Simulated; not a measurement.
Ideal-gas functions of CH₅BN, SMILES `B[N]C` radical at 500 K and 1 bar, from a frequency run at PBE0-D4/def2-TZVP.

Molar mass 41.87 g/mol, point group Cs (symmetry number 1), electronic degeneracy 2, moments of inertia 5.675, 59.798, 62.256 u Å². Harmonic wavenumbers (cm⁻¹, unscaled): 136, 137, 176, 758, 906, 910, 1071, 1123, 1136, 1409, 1442, 1488, 1617, 2480, 2560, 2972, 3046, 3080.

Use S(trans) = R[1.5 ln M + 2.5 ln T − 1.1517]; rotational temperatures θ = 24.2544 K / I; S(rot) = R[ln(√π/σ · √(T³/θAθBθC)) + 1.5]; for each mode x = 1.438777 ν̃/T, S = R[x/(eˣ − 1) − ln(1 − e⁻ˣ)] and H = RT x/(eˣ − 1); 1 cm⁻¹ = 0.0119627 kJ/mol; R = 8.31446 J/(mol·K).

Question: By hand: the entropy, in J/(mol·K).

Answer: Translation 166.2. Rotation: θ = 4.2739, 0.4056, 0.3896 K, giving 96.4. Vibration, mode by mode: 16.17, 16.11, 14.06, 3.30, 2.36, 2.34, 1.62, 1.44, 1.40, 0.74, 0.69, 0.61, 0.45, 0.05, 0.04, 0.02, 0.01, 0.01, in all 61.4. Electronic 5.8. Sum 329.8 J/(mol·K).

Question: By hand: H − E and G − E in kJ/mol, counted from the electronic energy.

Answer: Zero-point energy ½ × 26447 × 0.0119627 = 158.2; thermal vibration 15.6; translation, rotation and pV give 4 RT = 16.6. H − E = 190.4 kJ/mol, and G − E = 190.4 − 500 × 329.8/1000 = 25.5 kJ/mol.

Vibration gives 19 % of the entropy, 32.3 J/(mol·K) of it from the modes under 150 cm⁻¹: soft modes count most, and the harmonic formula is weakest for them.

Wall-clock times of runs on this molecule (8 atoms): PBE0-D4/def2-TZVP relaxation, 17 s; PBE0-D4/def2-TZVP vibrational analysis, 54 s. They ran on 2 threads (processor not recorded). The program was a development build.
